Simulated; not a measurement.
**How the cohesive energy of hematite (α-Fe2O3) moves with the method**

No measured value is used here.

| level (code) | value (eV/atom) | cell (Å³/atom) |
|---|---|---|
| LDA | 6.46 | 8.20 |
| BLYP | 4.78 | 10.38 |
| PBE | 5.12 | 10.04 |
| PBEsol | 5.63 | 9.53 |
| revPBE | 4.68 | 10.31 |
| RPBE | 4.62 | 10.41 |
| PBEsol-D3(BJ) | 5.77 | 9.40 |
| r²SCAN | 5.26 | 9.96 |
| r²SCAN+rVV10 | 5.41 | 9.88 |
| HSE06 | 4.75 | 10.04 |

Free atoms are spin-polarised, in the lowest state found; at levels without +SOC their spin–orbit coupling is left out. Spin-polarised runs: LDA (opposed moments), BLYP (opposed moments), PBE (opposed moments), PBEsol (opposed moments), revPBE (opposed moments), RPBE (opposed moments), PBEsol-D3(BJ) (opposed moments), r²SCAN (opposed moments), r²SCAN+rVV10 (opposed moments), HSE06 (opposed moments). The LDA crystal ended in a low-spin, metallic state with about 1.1 μB on each iron atom, against 3.3 μB and a gap under PBE, so its small cell and high cohesive energy belong to another spin state than PBE's. HSE06: the free atom's electronic state is in doubt. Each level is taken at its own relaxed cell. Cutoffs and k meshes differ between the levels. The program's density-functional and Hartree–Fock values are scalar-relativistic unless marked +SOC, with PAW data made under PBE.

The program is a quantum-chemistry and plane-wave code.
